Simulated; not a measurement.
Isomers of C₂H₂ClFO, relaxed with PBE0-D4/def2-TZVP; electronic energies, one conformer each and not always the lowest. Functionals use def2-TZVPP; CBS adds triple-zeta CCSD(T) − MP2 to the MP2 limit of def2-TZVPP and def2-QZVPP.

Question: Order them by energy at frozen-core CCSD(T)/CBS, lowest first. (Best estimate.)
A. `F[C@H]1O[C@@H]1Cl`
B. `FC1(Cl)CO1`
C. `O/C=C(/F)Cl`

Answer: C (0.0 kcal/mol), A (6.2 kcal/mol), B (7.5 kcal/mol).

Question: How do HF/CBS(def2), PBE-D4, B2PLYP, PBE0-D4 place them (kcal/mol, against `O/C=C(/F)Cl`)? (An estimate is asked.)

Answer: the program gave:
```tsv
isomer	HF/CBS(def2)	PBE-D4	B2PLYP	PBE0-D4
`F[C@H]1O[C@@H]1Cl`	5.6	5.5	6.3	4.5
`FC1(Cl)CO1`	7.3	7.0	7.8	5.9
```

Wall times of runs on species here: PBE0-D4/def2-TZVP vibrational analysis (3 runs), 95 s to 2.1 min each. They ran on 2 threads of Arm Neoverse V1 or Intel Xeon Platinum 8375C. Shared hosts; development build.
